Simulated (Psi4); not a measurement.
# CH3Al (SMILES C[Al]) at B3LYP/6-31G(d) (Cartesian functions)

Aim: the vertical singlet–triplet gap of CH3Al at B3LYP/6-31G* (Cartesian functions), from 2 runs. 

The results are computed with Psi4 1.11.

2 further runs of the same task are left out: 1 that didn't finish, 1 set aside as unsound or not needed.

## Step 1: The molecule

CH3Al has 5 atoms, charge 0, and is taken as a singlet. As SMILES, `C[Al]`. Geometry: relaxed at PBE0-D4/def2-TZVP.

Bond lengths: C1–Al2 1.988 Å, C1–H3 1.098 Å, C1–H4 1.098 Å, C1–H5 1.098 Å. Angles: Al2–C1–H3 111.8°, Al2–C1–H4 111.8°, Al2–C1–H5 111.8°, H3–C1–H4 107.1°, H3–C1–H5 107.1°, H4–C1–H5 107.1°.

## Step 2: Energy and gradient at B3LYP/6-31G(d) (Cartesian functions)

ch3al.xyz

```xyz
5
CH3Al
C     -0.131220    -0.057510     0.054000
Al     1.572690     0.689240    -0.647230
H     -0.230740    -1.127460    -0.171770
H     -0.205100     0.049890     1.144270
H     -1.005630     0.445840    -0.379270
```

calc.py

```python
import psi4

psi4.set_memory(2200000000)
psi4.set_num_threads(1)
psi4.set_output_file('ch3al.out', False)

with open('ch3al.xyz') as f:
    atoms = ''.join(f.readlines()[2:])
geom = psi4.geometry('0 1\n' + atoms + 'symmetry c1')

options = {'basis': '6-31G*', 'puream': False, 'e_convergence': 1e-09, 'd_convergence': 1e-08, 'scf_type': 'pk', 'dft_radial_points': 99, 'dft_spherical_points': 590}
psi4.set_options(options)

E, wfn = psi4.gradient('b3lyp', molecule=geom, return_wfn=True)
psi4.oeprop(wfn, 'MULLIKEN_CHARGES', 'QUADRUPOLE', 'DIPOLE', title='B3LYP')
print('gradient / Eh bohr^-1')
print(E.np.round(6))
print(f'energy = {wfn.energy():.10f} Eh')
```

Run with:

```
$ python calc.py
```

ch3al.out:

```text
[...]
  Running in c1 symmetry.
[...]
  Nuclear repulsion =   38.261471693784713
[...]
  Multiplicity = 1
[...]
  Nalpha       = 11
  Nbeta        = 11
[...]
    Number of basis functions: 40
[...]
   @RKS iter   1:  -282.04585839511913   -2.91398e-01   1.78457e-02 DIIS/ADIIS
[...]
   @RKS iter   9:  -282.31393555729863   -8.75389e-12   5.91130e-09 DIIS
[...]
    Orbital Energies [Eh]
    ---------------------
    Doubly Occupied:
       1A    -56.042162     2A    -10.143002     3A     -4.126442
       4A     -2.681252     5A     -2.681252     6A     -2.673136
       7A     -0.667161     8A     -0.384004     9A     -0.384003
      10A     -0.340200    11A     -0.193542
[...]
  @RKS Final Energy:  -282.31393555729863
   => Energetics <=
    Nuclear Repulsion Energy =             38.2614716937847135
    One-Electron Energy =                -466.0030463672434280
    Two-Electron Energy =                 165.7297001104638525
    DFT Exchange-Correlation Energy =     -20.3020609943037584
    Empirical Dispersion Energy =           0.0000000000000000
    VV10 Nonlocal Energy =                  0.0000000000000000
    Total Energy =                       -282.3139355572986346
[...]
  -Total Gradient:
     Atom            X                  Y                   Z
    ------   -----------------  -----------------  -----------------
       1        0.000034661551     0.000013525432    -0.000016284877
       2       -0.003756486256    -0.001646183404     0.001545970573
       3        0.000808631584     0.002131860136     0.000129679089
       4        0.000764243908     0.000092721619    -0.002146870251
       5        0.002149185109    -0.000591955316     0.000487478526
[...]
 Multipole Moments:
 ------------------------------------------------------------------------------------
     Multipole            Electronic (a.u.)      Nuclear  (a.u.)        Total (a.u.)
 ------------------------------------------------------------------------------------
 L = 1.  Multiply by 2.5417464519 to convert [e a0] to [Debye]
 Dipole X            :          4.2594342           -4.5782441           -0.3188099
 Dipole Y            :          1.8667135           -2.0064375           -0.1397240
 Dipole Z            :         -1.7529467            1.8841495            0.1312027
 Magnitude           :                                                    0.3719902
 L = 2.  Multiply by 1.3450342976 to convert [e a0^2] to [Debye ang]
 Quadrupole XX       :        -84.0613319           66.2331088          -17.8282231
 Quadrupole XY       :        -28.2734890           26.5865744           -1.6869147
[...]
  Mulliken Charges: (a.u.)
   Center  Symbol    Alpha    Beta     Spin     Total
       1     C     3.37546  3.37546  0.00000 -0.75092
       2    AL     6.35771  6.35771  0.00000  0.28458
       3     H     0.42228  0.42228  0.00000  0.15545
       4     H     0.42228  0.42228  0.00000  0.15545
       5     H     0.42228  0.42228  0.00000  0.15545
   Total alpha = 11.00000, Total beta = 11.00000, Total charge = -0.00000
```

Standard output:

```text
gradient / Eh bohr^-1
[[ 3.500e-05  1.400e-05 -1.600e-05]
 [-3.756e-03 -1.646e-03  1.546e-03]
 [ 8.090e-04  2.132e-03  1.300e-04]
 [ 7.640e-04  9.300e-05 -2.147e-03]
 [ 2.149e-03 -5.920e-04  4.870e-04]]
energy = -282.3139355573 Eh
```

It took 9.6 s on 1 thread of Intel Xeon Platinum 8259CL at 2.50GHz (Skylake/Cascade Lake), shared host; peak memory 0.54 GiB.

## Step 3: The triplet, same level

job.in

```
memory 2200 MB

molecule m {
  0 3
  C     -0.131220    -0.057510     0.054000
  Al     1.572690     0.689240    -0.647230
  H     -0.230740    -1.127460    -0.171770
  H     -0.205100     0.049890     1.144270
  H     -1.005630     0.445840    -0.379270
  symmetry c1
  no_reorient
  no_com
}

set {
  basis 6-31G*
  reference uks
  puream false
  e_convergence 1e-09
  d_convergence 1e-08
  scf_type pk
  dft_radial_points 99
  dft_spherical_points 590
  maxiter 100
}

result, w = gradient("b3lyp", return_wfn=True)
oeprop(w, "LOWDIN_CHARGES", "DIPOLE", "MULLIKEN_CHARGES", title="B3LYP")
print_variables()
```

Run with:

```
$ psi4 -n 1 job.in job.out
```

job.out (excerpt; [...] marks lines left out):

```text
[...]
  Running in c1 symmetry.
[...]
  Nuclear repulsion =   38.261471693784713
[...]
  Multiplicity = 3
[...]
  Nalpha       = 12
  Nbeta        = 10
[...]
    Number of basis functions: 40
[...]
   @UKS iter   1:  -281.98324685689261   -2.28786e-01   1.70752e-02 ADIIS/DIIS
[...]
   @UKS iter  32:  -282.23921669559718   -7.01561e-10   3.71317e-09 DIIS
[...]
   @S^2 Observed:                2.002524948E+00
[...]
  @UKS Final Energy:  -282.23921669559718
   => Energetics <=
    Nuclear Repulsion Energy =             38.2614716937847135
    One-Electron Energy =                -465.5061272462395436
    Two-Electron Energy =                 165.2867872976043202
    DFT Exchange-Correlation Energy =     -20.2813484407466902
    Empirical Dispersion Energy =           0.0000000000000000
    VV10 Nonlocal Energy =                  0.0000000000000000
    Total Energy =                       -282.2392166955971788
[...]
  -Total Gradient:
     Atom            X                  Y                   Z
    ------   -----------------  -----------------  -----------------
       1        0.016516963111     0.013501250260    -0.005194315813
       2       -0.005680364486    -0.004077889041     0.001930675000
       3       -0.003117728604    -0.002090619695     0.001102659682
       4       -0.003874335615    -0.003658249081     0.001047189552
       5       -0.003844331326    -0.003674538225     0.001113764348
[...]
 Multipole Moments:
 ------------------------------------------------------------------------------------
     Multipole            Electronic (a.u.)      Nuclear  (a.u.)        Total (a.u.)
 ------------------------------------------------------------------------------------
 L = 1.  Multiply by 2.5417464519 to convert [e a0] to [Debye]
 Dipole X            :        -34.6389071           34.4235913           -0.2153158
 Dipole Y            :        -15.1928441           15.0863073           -0.1065368
 Dipole Z            :         14.2523100          -14.1668232            0.0854868
 Magnitude           :                                                    0.2549882
[...]
  Mulliken Charges: (a.u.)
   Center  Symbol    Alpha    Beta     Spin     Total
       1     C     3.45495  3.19768  0.25726 -0.65263
       2    AL     7.31475  5.57918  1.73556  0.10607
       3     H     0.41212  0.40335  0.00877  0.18453
[...]
```

Run time: 34 s. Hardware: 1 thread of Intel Xeon Platinum 8259CL at 2.50GHz (Skylake/Cascade Lake), shared host; peak memory 0.54 GiB.

## Step 4: What came out

At B3LYP/6-31G* (Cartesian functions):

| quantity | value |
| --- | --- |
| singlet: total energy | -282.31394 Eh |
| singlet: dipole moment | 0.95 D |
| singlet: HOMO energy | -5.27 eV |
| singlet: LUMO energy | -1.44 eV |
| singlet: HOMO–LUMO gap | 3.83 eV |
| singlet: largest force on an atom | 0.225 eV/Å |
| triplet: total energy | -282.23922 Eh |
| triplet: dipole moment | 0.65 D |
| triplet: HOMO energy (highest over α and β) | -3.38 eV |
| triplet: ⟨S²⟩ | 2.003 |
| triplet: largest force on an atom | 1.129 eV/Å |
| vertical energy of the triplet above the singlet | 2.033 eV |

**Reading.** At this shape the triplet lies 2.03 eV (196 kJ/mol) above the singlet. Mulliken charges (singlet) run from -0.75 on C1 to +0.28 on Al2. Mulliken charges (triplet) run from -0.65 on C1 to +0.18 on H3.
